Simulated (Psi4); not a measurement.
# UB2PLYP/def2-TZVP (density fitting for correlation, ints tolerance 1e-08, sweep point 4) run of C2HF2 (SMILES [CH]=C(F)F)

Aim: the vertical electron affinity of C2HF2 at UB2PLYP/def2-TZVP (density fitting for correlation, ints tolerance 1e-08, sweep point 4), from 2 runs. 

The results are computed with Psi4 1.11.

4 further runs of the same task are left out: 4 set aside as unsound or not needed. Runs told in other sessions of the task aren't counted.

## Step 1: The molecule

C2HF2: 5 atoms, total charge 0, spin state doublet. SMILES: `[CH]=C(F)F`. Geometry: relaxed at PBE0-D4/def2-TZVP.

Bond lengths: C1–C2 1.301 Å, C2–F3 1.313 Å, C2–F4 1.320 Å, C1–H5 1.072 Å. Angles: C1–C2–F3 125.0°, C1–C2–F4 125.4°, F3–C2–F4 109.6°, C2–C1–H5 140.6°.

## Step 2: The energy at UB2PLYP/def2-TZVP (density fitting for correlation, ints tolerance 1e-08, sweep point 4)

c2hf2.in reads:

```
memory 1600 MB

molecule molecule1 {
  0 2
  C     -0.028200     0.912700    -0.014900
  C      0.163600    -0.366100     0.124600
  F      1.043800    -0.911700     0.932500
  F     -0.492600    -1.313200    -0.520300
  H     -0.636600     1.604500    -0.563400
  symmetry c1
}

set globals {
  basis def2-TZVP
  reference uks
  puream true
  scf_type direct
  dft_radial_points 99
  dft_spherical_points 590
  num_frozen_docc 4
  ints_tolerance 1e-08
  maxiter 100
}

energy_value, wavefunction = energy("b2plyp", return_wfn=True)
print_variables()
```

The run is started by

```
$ psi4 -n 1 c2hf2.in c2hf2.out
```

c2hf2.out:

```text
[...]
  Running in c1 symmetry.
[...]
  Nuclear repulsion =  109.976039922827638
[...]
  Multiplicity = 2
[...]
  Nalpha       = 16
  Nbeta        = 15
[...]
    Number of basis functions: 130
[...]
   @DF-UKS iter   1:  -275.97866209181251   -4.60905e-01   3.48818e-03 DIIS/ADIIS
[...]
   @UKS iter  13:  -276.06976780056249   -9.45262e-08   5.26788e-07 DIIS
[...]
   @S^2 Observed:                7.723216688E-01
[...]
    Orbital Energies [Eh]
    ---------------------
    Alpha Occupied:
       1A    -25.409393     2A    -25.408698     3A    -10.807954
       4A    -10.666322     5A     -1.474549     6A     -1.411287
       7A     -0.925225     8A     -0.753524     9A     -0.688449
      10A     -0.636883    11A     -0.633269    12A     -0.557396
      13A     -0.553290    14A     -0.538910    15A     -0.369197
      16A     -0.345979
    Alpha Virtual:
      17A      0.072352    18A      0.106192    19A      0.131689
      20A      0.202267    21A      0.222793    22A      0.246116
      23A      0.250224    24A      0.301944    25A      0.328692
[...]
  @UKS Final Energy:  -276.06976780056249
   => Energetics <=
    Nuclear Repulsion Energy =            109.9760399228276384
    One-Electron Energy =                -599.1715864721916205
    Two-Electron Energy =                 228.4937422841967702
    DFT Exchange-Correlation Energy =     -15.3679635353952211
    Empirical Dispersion Energy =           0.0000000000000000
    VV10 Nonlocal Energy =                  0.0000000000000000
    Total Energy =                       -276.0697678005624311
  UHF NO Occupations:
  HONO-2 :   14  A 1.9985686
  HONO-1 :   15  A 1.9907296
[...]
 Multipole Moments:
 ------------------------------------------------------------------------------------
     Multipole            Electronic (a.u.)      Nuclear  (a.u.)        Total (a.u.)
 ------------------------------------------------------------------------------------
 L = 1.  Multiply by 2.5417464519 to convert [e a0] to [Debye]
 Dipole X            :          0.7113505           -0.9441848           -0.2328343
 Dipole Y            :         -2.6409335            3.0893831            0.4484495
 Dipole Z            :          0.5836223           -0.7877571           -0.2041348
 Magnitude           :                                                    0.5449677
[...]
```

Wall time 28 s (1 thread of AMD EPYC 7B13 (Zen 3), shared host); peak memory 1.1 GiB.

## Step 3: The singlet anion

c2hf2.in reads:

```
memory 1.6 GB

molecule {
  -1 1
  C     -0.028200     0.912700    -0.014900
  C      0.163600    -0.366100     0.124600
  F      1.043800    -0.911700     0.932500
  F     -0.492600    -1.313200    -0.520300
  H     -0.636600     1.604500    -0.563400
  symmetry c1
}

set basis def2-TZVP
set puream true
set scf_type direct
set dft_radial_points 99
set dft_spherical_points 590
set num_frozen_docc 4
set ints_tolerance 1e-08
set maxiter 60

E, wfn = energy('b2plyp', return_wfn=True)
print_variables()
```

The run is started by

```
$ psi4 -i c2hf2.in -o c2hf2.out -n 1
```

c2hf2.out:

```text
[...]
  Running in c1 symmetry.
[...]
  Nuclear repulsion =  109.976039922827638
[...]
  Multiplicity = 1
[...]
  Nalpha       = 16
  Nbeta        = 16
[...]
    Number of basis functions: 130
[...]
   @DF-RKS iter   1:  -275.79752700459488   -2.79770e-01   5.90983e-03 ADIIS/DIIS
[...]
   @RKS iter  11:  -276.08906297369384   -9.23646e-08   5.13117e-07 DIIS
[...]
    Orbital Energies [Eh]
    ---------------------
    Doubly Occupied:
       1A    -25.161559     2A    -25.156151     3A    -10.515953
       4A    -10.314183     5A     -1.228254     6A     -1.166042
       7A     -0.615888     8A     -0.492622     9A     -0.439647
      10A     -0.393144    11A     -0.357696    12A     -0.323261
      13A     -0.300205    14A     -0.272484    15A     -0.047305
      16A      0.009437
[...]
  @RKS Final Energy:  -276.08906297369384
   => Energetics <=
    Nuclear Repulsion Energy =            109.9760399228276384
    One-Electron Energy =                -607.4283328382556419
    Two-Electron Energy =                 236.8720395349476746
    DFT Exchange-Correlation Energy =     -15.5088095932134653
    Empirical Dispersion Energy =           0.0000000000000000
    VV10 Nonlocal Energy =                  0.0000000000000000
    Total Energy =                       -276.0890629736938422
[...]
 Multipole Moments:
 ------------------------------------------------------------------------------------
     Multipole            Electronic (a.u.)      Nuclear  (a.u.)        Total (a.u.)
 ------------------------------------------------------------------------------------
 L = 1.  Multiply by 2.5417464519 to convert [e a0] to [Debye]
 Dipole X            :          0.8215323           -0.9441848           -0.1226525
 Dipole Y            :         -4.8244090            3.0893831           -1.7350259
 Dipole Z            :          0.6181546           -0.7877571           -0.1696025
 Magnitude           :                                                    1.7476051
[...]
```

Run time: 16 s. Hardware: 1 thread of AMD EPYC 7B13 (Zen 3), shared host; peak memory 1.1 GiB.

## Step 4: Results

At UB2PLYP/def2-TZVP (density fitting for correlation, ints tolerance 1e-08, sweep point 4), 4 core orbitals frozen:

| quantity | value |
| --- | --- |
| doublet C2HF2: total energy | -276.31833 Eh |
| doublet C2HF2: HOMO energy (SCF part's orbitals) (highest over α and β) | -8.97 eV |
| doublet C2HF2: LUMO energy (SCF part's orbitals) (lowest over α and β) | -1.41 eV |
| doublet C2HF2: ⟨S²⟩ | 0.772 |
| singlet anion: total energy | -276.35358 Eh |
| singlet anion: HOMO energy (SCF part's orbitals) | 0.26 eV |
| singlet anion: LUMO energy (SCF part's orbitals) | 8.63 eV |
| singlet anion: HOMO–LUMO gap (to an unbound level, set by the basis) | 8.37 eV |
| vertical electron affinity (to the singlet anion) | 0.959 eV |

**Reading.** At fixed nuclei the extra electron is bound by 0.96 eV (92.6 kJ/mol). The basis has no diffuse functions, so the error can be as large as this value. The HOMO (singlet anion) lies at positive energy, 0.26 eV, from the functional's self-interaction, a short basis or an electron that isn't bound; only total energies against the neutral tell.
